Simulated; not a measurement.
`FC1=CC(F)C1` + H₂ → `FC1C=CC1` + H–F at 600 K and 1 bar (hydrogenolysis of a C–F bond).

Calculated with an electronic-structure code (gas phase, PBE0-D4/def2-TZVP geometries, no zero-point term in ΔE). CBS: MP2 limit from def2 TZ/QZ plus the TZ coupled-cluster correction, frozen cores. This one scheme is used for every species.

```csv
species,CCSD(T)/CBS energy (Eh),H − E (kJ/mol),S (J/(mol·K))
`FC1=CC(F)C1`,-354.13274,240.1,384.3
H₂,-1.17544,43.9,150.8
`FC1C=CC1`,-254.94515,254.6,358.3
H–F,-100.39570,42.3,194.0
```

H − E and S are ideal-gas, rigid-rotor, harmonic terms from PBE0-D4/def2-TZVP, for one conformer and one mirror image of each species. For small species the MP2-based limit differs from directly extrapolated CCSD(T) by up to some mEh (0.8 for H₂); such offsets cancel only in part. 1 Eh = 2625.50 kJ/mol, R = 8.31446 J/(mol·K).

**Question.** By hand: ΔE, ΔH, ΔS and ΔG.

**Answer.** ΔE = (-254.94515) + (-100.39570) − (-354.13274) − (-1.17544) = -0.03267 Eh = -85.8 kJ/mol. Δ(H − E) = 254.6 + 42.3 − 240.1 − 43.9 = 12.9, so ΔH = -72.9 kJ/mol. ΔS = 358.3 + 194.0 − 384.3 − 150.8 = 17.2 J/(mol·K). ΔG = -72.9 − 600 × (17.2)/1000 = -83.2 kJ/mol.

**Question.** By hand: the equilibrium constant, and the temperature at which ΔG would vanish if ΔH and ΔS stayed fixed.

**Answer.** log₁₀ K = −ΔG/(RT ln 10) = 7.2. ΔH and −TΔS have one sign here, so there is no such temperature.

ΔH outweighs TΔS. A doubt of 5 kJ/mol in ΔE shifts log₁₀ K by 0.4 here. Other conformers and mirror images would add mixing entropy, several J/(mol·K) or more a flexible species. These are equilibria of isolated gas molecules and say nothing of rates. Largest T1 diagnostic: 0.012 (customary marks: 0.02 for closed shells, 0.045 for open ones).

Wall-clock times of runs on species here (2 to 10 atoms): PBE0-D4/def2-TZVP relaxation (4 runs), 0.15 to 47 s each; PBE0-D4/def2-TZVP vibrational analysis (4 runs), 0.15 s to 3.6 min each. They ran on 2 to 4 threads of Arm Neoverse V2 (where recorded). Some hosts were shared, and the program was a development build.
